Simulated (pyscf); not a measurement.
## Four-centre exchange: HO–As(OH)–OH + gallane (GaH₃) -> HO–As(OH)–O–GaH₂ + hydrogen (H₂)

Gas phase, singlet surface, charge 0. Bonds broken: O1–H5, Ga8–H9. Bonds formed: O1–Ga8, H5–H9. PySCF, gas phase, ωB97X-D3(BJ)/def2-SVP geometries.

Transition state (Å):

```xyz
11

O     -0.4034     0.2955     0.3783
As    -1.4724    -1.0918    -0.0189
O     -0.2153    -1.9621    -0.9300
O     -2.3342    -0.3972    -1.4068
H     -0.3873     1.3887    -0.2830
H      0.6127    -1.4625    -0.8758
H     -1.7587    -0.3718    -2.1858
Ga    -0.9979     1.9096     1.3811
H     -0.5106     2.4022    -0.2819
H     -2.5509     1.9329     1.4820
H      0.0926     2.3681     2.3885
```

One imaginary mode, 1352i cm⁻¹; descent along it reached the two sides named, in the forms told below.

| bond | change | reactant side (Å) | saddle | product side |
|---|---|---|---|---|
| O1–H5 | breaks | 0.969 | 1.278 | 2.9 |
| Ga8–H9 | breaks | 1.598 | 1.802 | 2.404 |
| O1–Ga8 | forms | 2.103 | 1.991 | 1.810 |
| H5–H9 | forms | 3.0 | 1.021 | 0.767 |

Electronic energies relative to the separated reactants (eV):

```json
[
 {"level": "ωB97X-D3(BJ)/def2-TZVP", "barrier": "0.28", "reaction energy": "-1.20", "reverse barrier": "1.47"},
 {"level": "PBE/def2-TZVP", "barrier": "0.20", "reaction energy": "-0.95", "reverse barrier": "1.15"},
 {"level": "r²SCAN/def2-TZVP", "barrier": "0.15", "reaction energy": "-1.13", "reverse barrier": "1.28"},
 {"level": "B3LYP-D3(BJ)/def2-TZVP", "barrier": "0.30", "reaction energy": "-1.02", "reverse barrier": "1.32"},
 {"level": "PBE0-D3(BJ)/def2-TZVP", "barrier": "0.24", "reaction energy": "-0.99", "reverse barrier": "1.23"},
 {"level": "M06-2X/def2-TZVP", "barrier": "0.21", "reaction energy": "-1.28", "reverse barrier": "1.49"},
 {"level": "ωB97M-D3(BJ)/def2-TZVP", "barrier": "0.40", "reaction energy": "-0.97", "reverse barrier": "1.37"},
 {"level": "HF/def2-TZVP", "barrier": "1.02", "reaction energy": "-0.81", "reverse barrier": "1.83"}
]
```

With ωB97M-D3(BJ)/def2-TZVP energies and thermal terms (ideal gas, 1 atm, RRHO with modes under 100 cm⁻¹ raised to 100, one conformer, R ln 2 for chiral ones without a mode under 150 cm⁻¹), in eV:

```json
[
 {"T (K)": "298", "ΔH‡": "0.35", "ΔG‡": "0.83", "ΔH": "-1.04", "ΔG": "-0.89"},
 {"T (K)": "600", "ΔH‡": "0.36", "ΔG‡": "1.31", "ΔH": "-1.00", "ΔG": "-0.75"},
 {"T (K)": "900", "ΔH‡": "0.38", "ΔG‡": "1.79", "ΔH": "-0.96", "ΔG": "-0.64"},
 {"T (K)": "1200", "ΔH‡": "0.41", "ΔG‡": "2.25", "ΔH": "-0.94", "ΔG": "-0.53"}
]
```

On the reactant side the descent ends in an adduct with a Ga–O contact (not fully relaxed), 0.75 eV under the separated species and 1.03 eV under the saddle at ωB97X-D3(BJ)/def2-TZVP. What is counted as formed (Ga–O) is already present as a longer contact in the reactant adduct; forming that adduct is a step of its own. At the saddle there is also a short Ga–H contact that neither side keeps. HO–As(OH)–O–GaH₂ is closed into a four-membered As–O–Ga–O ring by a dative contact from a hydroxyl oxygen to Ga; As and Ga come close across the ring, without a dative bond of their own. This is the saddle that the search found; another between the same sides may lie lower. Elements up to Kr have no core potential and no relativistic terms here.
